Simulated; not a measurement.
Input for the program: R-wB97M-V/def2-TZVPPD on hydrogen isocyanide (SMILES [C-]#[NH+]) with ghost functions, monomers drawn apart or pushed together. Files ending in .json are basis or fitting sets from the Basis Set Exchange.

Input:
```yaml
crystal:
  periodic: [false, false, false]
  atoms:
    - {symbol: C, position_ang: [-0.16911623, 0.29580944, -1.61664731]}
    - {symbol: N, position_ang: [-0.15244065, 0.26138366, -0.45398306]}
    - {symbol: H, position_ang: [-0.13826659, 0.23092218, 0.54681809]}
basis:
  gaussian:
    orbitals: def2-TZVPPD.json
    ghost_atoms:
      - {symbol: O, position_ang: [-0.10635308, 0.17076208, 2.38168548]}
      - {symbol: C, position_ang: [-0.06101263, 0.11127481, 3.54132666]}
      - {symbol: O, position_ang: [-0.01623330, 0.05237864, 4.69428219]}
hamiltonian:
  xc: {name: wB97M-V}
scf: {lower_state_search: off}
```

Question: Give the final energy of this run.

Answer: -93.4137 hartree.

Question: How many basis functions does it have, and what does it roughly cost on one machine?

Answer: 208 functions; very roughly 6 core-seconds.
